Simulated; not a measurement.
**Relaxing Cd3Pt**

Level of theory: DFT PBE, scalar-relativistic, plane waves, PAW. Cutoff 420 eV, Γ-centred k mesh, Gaussian smearing, no spin polarisation in the final step.

Cd3Pt was placed on the Li3N structure type (P6/mmm, No. 191), with Pt in place of N, Cd in place of Li, at a guessed volume.

```
Cd Pt
1.0
     4.36837    0.00000    0.00000
    -2.18419    3.78312    0.00000
     0.00000    0.00000    4.61036
Cd Pt
3 1
Direct
  0.00000 0.00000 0.50000
  0.33333 0.66667 0.00000
  0.66667 0.33333 0.00000
  0.00000 0.00000 0.00000
```

Steps on the 6×6×4 mesh (4 atoms). 8 of 9 steps are shown, and the free energy counts from the last. Trial steps that were taken back and renewals of the plane-wave basis can be among the rows.

```tsv
step	ΔF (meV/atom)	V (Å³/atom)	P (GPa)
1	990.0	19.05	54.41
2	360.4	21.69	24.99
3	86.6	24.35	9.25
4	26.0	27.67	-2.43
5	18.4	26.79	0.22
6	3.3	26.79	1.52
7	0.4	27.29	0.38
9	0.0	27.44	0.04
```

A final relaxation ran on a 12×12×10 mesh. The relaxed crystal, P6/mmm (No. 191):

```cif
data_structure
_symmetry_space_group_name_H-M 'P6/mmm'
_symmetry_Int_Tables_number 191
_cell_length_a 4.8828
_cell_length_b 4.8828
_cell_length_c 5.3118
_cell_angle_alpha 90.000
_cell_angle_beta 90.000
_cell_angle_gamma 120.000
_cell_volume 109.68
loop_
_atom_site_label
_atom_site_type_symbol
_atom_site_symmetry_multiplicity
_atom_site_Wyckoff_symbol
_atom_site_fract_x
_atom_site_fract_y
_atom_site_fract_z
_atom_site_occupancy
Cd1 Cd 1 b 0.00000 0.00000 0.50000 1
Cd2 Cd 2 c 0.33333 0.66667 0.00000 1
Pt1 Pt 1 a 0.00000 0.00000 0.00000 1
```

| Property | Result |
| --- | --- |
| Volume per atom | 27.42 Å³ |
| Density | 8.06 g/cm³ |
| Energy over the elements | -0.16 eV/atom |
| Gap on the 12×12×10 mesh | 0 eV (a metal) |

Energies over the elements count from the elements' standard structures at the same level, with no empirical corrections.

The final run used a 12×12×10 mesh on its 4-atom cell and 0.10 eV smearing. For metals, differences of a few meV/atom aren't resolved. Spin–orbit coupling is left out.

Symmetry constrained the relaxation, so the result can be a saddle point.

Cost: 3 runs of about 2.7 core-minutes in all, on Arm Neoverse V1 (shared hosts).